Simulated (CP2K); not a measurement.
# H4PNO2 (SMILES NP(O)O) at DFTB2

Aim: the vertical ionisation energy of H4PNO2 at DFTB2, from 2 runs. 

Program for the calculation: CP2K 2026.2.

## Step 1: The structure to begin with

H4PNO2: 8 atoms, total charge 0, spin state singlet. As SMILES, `NP(O)O`. The coordinates come from a GFN2-xTB relaxation. This is one conformer, not always the lowest.

Bond lengths: N1–P2 1.690 Å, P2–O3 1.653 Å, P2–O4 1.641 Å, N1–H5 1.008 Å, N1–H6 1.016 Å, O3–H7 0.955 Å, O4–H8 0.957 Å. Angles: N1–P2–O3 98.9°, N1–P2–O4 98.5°, O3–P2–O4 95.8°, P2–N1–H5 114.9°, P2–N1–H6 112.4°, P2–O3–H7 113.3°, P2–O4–H8 113.8°, H5–N1–H6 110.9°.

## Step 2: Energy and gradient at DFTB2

Input file gas.inp:

```
&GLOBAL
 PROJECT_NAME gas
 RUN_TYPE ENERGY_FORCE
 PRINT_LEVEL MEDIUM
&END GLOBAL

&FORCE_EVAL
 METHOD QUICKSTEP
 &DFT
  ! Quickstep
  &QS
   METHOD DFTB
   EPS_DEFAULT 1.0E-10
   &DFTB
    SELF_CONSISTENT T
    &PARAMETER
     PARAM_FILE_PATH DFTB/scc
     PARAM_FILE_NAME scc_parameter
     UFF_FORCE_FIELD uff_table
    &END PARAMETER
   &END DFTB
  &END QS
  &POISSON
   PERIODIC NONE
   POISSON_SOLVER ANALYTIC
  &END POISSON
  &SCF
   SCF_GUESS ATOMIC
   EPS_SCF 1.0E-06
   MAX_SCF 30
   &OT
    MINIMIZER DIIS
    PRECONDITIONER FULL_SINGLE_INVERSE
   &END OT
   &OUTER_SCF
    EPS_SCF 1.0E-06
    MAX_SCF 5
   &END OUTER_SCF
  &END SCF
  &PRINT
   &MOMENTS
    PERIODIC F
    REFERENCE COM
    MAX_MOMENT 1
   &END MOMENTS
   &MO_CUBES
    NLUMO 5
    NHOMO -1
    WRITE_CUBE F
   &END MO_CUBES
   &HIRSHFELD OFF
   &END HIRSHFELD
  &END PRINT
 &END DFT
 &SUBSYS
  ! box in angstrom
  &CELL
   ABC 19.2 19.9 17.6
   PERIODIC NONE
  &END CELL
  &COORD
   SCALED T
   N    0.44714167   0.57171734   0.49405341
   P    0.47945990   0.50055302   0.45525795
   O    0.54156875   0.48485603   0.51785057
   O    0.42302812   0.44706859   0.49052784
   H    0.41625156   0.59893593   0.45941364
   H    0.42340260   0.56325804   0.54474205
   H    0.58374844   0.50876960   0.50792500
   H    0.43388646   0.40106407   0.47999318
  &END COORD
 &END SUBSYS
 ! extra output
 &PRINT
  &FORCES ON
  &END FORCES
 &END PRINT
&END FORCE_EVAL
```

Started as:

```sh
$ OMP_NUM_THREADS=1 cp2k.psmp gas.inp > gas.out
```

The log of the run:

```text
CP2K| version string:                                       CP2K version 2026.2
[...]
 GLOBAL| Method name                                                        CP2K
[...]
 GLOBAL| Run type                                                   ENERGY_FORCE
[...]
                             - Atoms:                                          8
[...]
                             - Spherical basis functions:                     25
[...]
 Number of electrons:                                                         26
[...]
     1 OT DIIS     0.80E-01    0.0     0.25425193        -8.5565404994 -8.56E+00
[...]
     7 OT DIIS     0.80E-01    0.0     0.00000038       -12.3652093037 -5.51E-11
  *** SCF run converged in     7 steps ***
[...]
 TB_DIPOLE| Moment [Debye]          0.34492267      -0.00830464      -0.29097265
 TB_DIPOLE| Derivative [a.u.]       0.00000000       0.00000000       0.00000000
 *** WARNING in qs_scf_post_tb.F:608 :: Printing of MO cube files not ***
 *** implemented for TB methods.                                      ***
 ENERGY| Total FORCE_EVAL ( QS ) energy [hartree]            -12.365209303673529
 FORCES| Atomic forces [hartree/bohr]
 FORCES|   Atom     x               y               z               |f|
 FORCES|      1 -1.29335675E-02  1.45481916E-03 -4.52821531E-03   1.37803629E-02
 FORCES|      2  8.48518592E-03 -6.99794135E-03  6.06626188E-04   1.10153329E-02
 FORCES|      3  5.08588476E-03 -3.79613339E-03 -2.94003591E-03   6.99433082E-03
 FORCES|      4 -3.19175520E-03 -5.28617357E-03 -4.38339919E-03   7.57265612E-03
 FORCES|      5 -4.22309629E-03  1.45785064E-02 -4.47301363E-03   1.58232501E-02
 FORCES|      6 -9.15973277E-04  8.79584353E-03  1.21698065E-02   1.50436053E-02
 FORCES|      7  1.24264311E-02  1.62997483E-03  3.20378146E-03   1.29358890E-02
 FORCES|      8 -4.73310956E-03 -1.03788956E-02  3.44449915E-04   1.14123813E-02
 FORCES| Sum     2.77555756E-17 -1.00613962E-16 -7.63278329E-17
 FORCES| Total atomic force                                       1.29303826E-16
[...]
```

It took 0.57 s on 1 thread of Arm Neoverse V1, shared host.

## Step 3: The doublet cation

Input file job.inp:

```
&GLOBAL
  PROJECT_NAME job
  RUN_TYPE ENERGY_FORCE
  PRINT_LEVEL MEDIUM
&END GLOBAL

&FORCE_EVAL
  METHOD QUICKSTEP
  &DFT
    CHARGE 1
    MULTIPLICITY 2
    UKS T
    # Quickstep
    &QS
      METHOD DFTB
      EPS_DEFAULT 1.0E-10
      &DFTB
        SELF_CONSISTENT T
        &PARAMETER
          PARAM_FILE_PATH DFTB/scc
          PARAM_FILE_NAME scc_parameter
          UFF_FORCE_FIELD uff_table
        &END PARAMETER
      &END DFTB
    &END QS
    # isolated system
    &POISSON
      PERIODIC NONE
      POISSON_SOLVER ANALYTIC
    &END POISSON
    # SCF settings
    &SCF
      SCF_GUESS ATOMIC
      EPS_SCF 1.0E-06
      MAX_SCF 50
      &OT ON
        MINIMIZER DIIS
        PRECONDITIONER FULL_ALL
      &END OT
      &OUTER_SCF
        EPS_SCF 1.0E-06
        MAX_SCF 10
      &END OUTER_SCF
    &END SCF
    &PRINT
      &MOMENTS
        PERIODIC F
        REFERENCE COM
        MAX_MOMENT 1
      &END MOMENTS
      &MO_CUBES
        NLUMO 1
        NHOMO -1
        WRITE_CUBE F
      &END MO_CUBES
      &HIRSHFELD OFF
      &END HIRSHFELD
    &END PRINT
  &END DFT
  # atoms, cell and kinds
  &SUBSYS
    &CELL
      ABC [angstrom] 19.2 19.9 17.6
      PERIODIC NONE
    &END CELL
    &COORD
      SCALED T
      N    0.44714167   0.57171734   0.49405341
      P    0.47945990   0.50055302   0.45525795
      O    0.54156875   0.48485603   0.51785057
      O    0.42302812   0.44706859   0.49052784
      H    0.41625156   0.59893593   0.45941364
      H    0.42340260   0.56325804   0.54474205
      H    0.58374844   0.50876960   0.50792500
      H    0.43388646   0.40106407   0.47999318
    &END COORD
  &END SUBSYS
  # extra output
  &PRINT
    &FORCES ON
    &END FORCES
  &END PRINT
&END FORCE_EVAL
```

Started as:

```sh
$ OMP_NUM_THREADS=1 cp2k.psmp -i job.inp -o job.out
```

The log of the run:

```text
CP2K| version string:                                       CP2K version 2026.2
[...]
 GLOBAL| Method name                                                        CP2K
[...]
 GLOBAL| Run type                                                   ENERGY_FORCE
[...]
                             - Atoms:                                          8
[...]
                             - Spherical basis functions:                     25
[...]
 Number of electrons:                                                         13
[...]
     1 OT DIIS     0.15E+00    0.0     0.17147536        -8.6326664848 -8.63E+00
[...]
    48 OT DIIS     0.15E+00    0.0     0.00000080       -12.0251253991 -4.83E-10
  *** SCF run converged in    48 steps ***
[...]
 TB_DIPOLE| Moment [Debye]          0.32383245       0.33255184      -0.59887805
 TB_DIPOLE| Derivative [a.u.]       0.00000000       0.00000000       0.00000000
 *** WARNING in qs_scf_post_tb.F:608 :: Printing of MO cube files not ***
 *** implemented for TB methods.                                      ***
 ENERGY| Total FORCE_EVAL ( QS ) energy [hartree]            -12.025125399390147
 FORCES| Atomic forces [hartree/bohr]
 FORCES|   Atom     x               y               z               |f|
 FORCES|      1  3.00476042E-03 -4.53445257E-03 -3.22952020E-02   3.27501132E-02
 FORCES|      2 -1.39441763E-02 -1.51001812E-02  8.68545249E-02   8.92533698E-02
 FORCES|      3 -9.80401252E-03  1.46333716E-03 -4.03379368E-02   4.15380448E-02
 FORCES|      4  1.99381406E-02  1.18596675E-02 -3.56296401E-02   4.25164958E-02
 FORCES|      5 -6.73485816E-03  2.13534270E-02 -6.67469778E-03   2.33640482E-02
 FORCES|      6 -6.76939393E-03  4.14751085E-03  1.74293280E-02   1.91522326E-02
 FORCES|      7  2.36821447E-02  3.04863709E-03  6.87656300E-03   2.48480439E-02
 FORCES|      8 -9.37260486E-03 -2.22379458E-02  3.77706085E-03   2.44261775E-02
 FORCES| Sum     1.76941795E-16 -6.93889390E-17 -2.77555756E-16
 FORCES| Total atomic force                                       3.36393254E-16
[...]
```

It took 1.1 s on 1 thread of Arm Neoverse V1, shared host.

## Step 4: Outcome

Level: DFTB2.

| quantity | value |
| --- | --- |
| singlet H4PNO2: total energy | -12.36521 Eh |
| singlet H4PNO2: dipole moment (from atomic charges alone) | 0.45 D |
| singlet H4PNO2: largest force on an atom | 0.814 eV/Å |
| doublet cation: total energy | -12.02513 Eh |
| doublet cation: largest force on an atom | 4.590 eV/Å |
| vertical ionisation energy (to the doublet cation) | 9.254 eV |

What this shows: The vertical ionisation energy comes to 9.25 eV (213 kcal/mol). The largest force (singlet H4PNO2) is 0.81 eV/Å: the shape isn't a stationary point for this species at this level. The dipole (singlet H4PNO2) comes from point charges on the atoms alone, without atomic dipoles, so it is partial.
